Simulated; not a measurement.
Input (RI-MP2/def2-TZVPPD): A basis named .json is the Basis Set Exchange file of that set.

Input:
```yaml
crystal:
  periodic: [false, false, false]
  atoms:
    - {symbol: C, position_ang: [0.00340141, -0.00638779, -1.24205632]}
    - {symbol: Si, position_ang: [-0.00173623, 0.00326060, 0.63399891]}
    - {symbol: H, position_ang: [0.01183572, -1.02821844, -1.62563804]}
    - {symbol: H, position_ang: [-0.88242631, 0.49513333, -1.63592148]}
    - {symbol: H, position_ang: [0.88398944, 0.50792232, -1.63114986]}
    - {symbol: H, position_ang: [-0.01319887, 1.39426270, 1.14918674]}
    - {symbol: H, position_ang: [-1.20047879, -0.69691575, 1.15669009]}
    - {symbol: H, position_ang: [1.20417751, -0.67950585, 1.16318579]}
basis:
  gaussian:
    orbitals: def2-TZVPPD.json
    fitting: {mean_field: def2-universal-jkfit, correlation: def2-TZVPPD-RIFIT.json}
magnetization: {spin_polarized: true, initial_magnetization: 2}
correlation: {method: mp2, electrons: outside_noble_gas}
```

End of the output:

```
mean field: 0.40 GiB planned
mean field evaluation 1: about -8975.9924 eV, gradient 2.1e1 eV
mean field evaluation 2: about -8978.4396 eV, gradient 1.2e1 eV
mean field evaluation 4: about -8979.7829 eV, gradient 1.9e0 eV
mean field evaluation 8: about -8980.1500 eV, gradient 4.0e-1 eV
mean field evaluation 16: about -8980.6937 eV, gradient 4.5e-2 eV
mean field evaluation 32: about -8979.3500 eV, gradient 4.8e0 eV
mean field evaluation 64: about -8980.5743 eV, gradient 1.8e0 eV
mean field evaluation 96: about -8978.6695 eV, gradient 6.0e0 eV
mean field evaluation 128: about -8980.1771 eV, gradient 2.2e-2 eV
mean field -8980.69381293 eV, -330.0344102921 hartree, gradient 2.9e-6 eV, S^2 2.010239; 12 other end points of the search recorded, 0 dependent functions left out
6 core orbitals not correlated
reference -8980.69381293 eV, -330.0344102921 hartree; 8, 6 occupied and 173, 175 virtual orbitals, 465 factors
second order -8.21209641 eV of doubles, -0.00000000 eV of singles
Total energy: -8988.90590933 eV, -330.3361992687 hartree
```
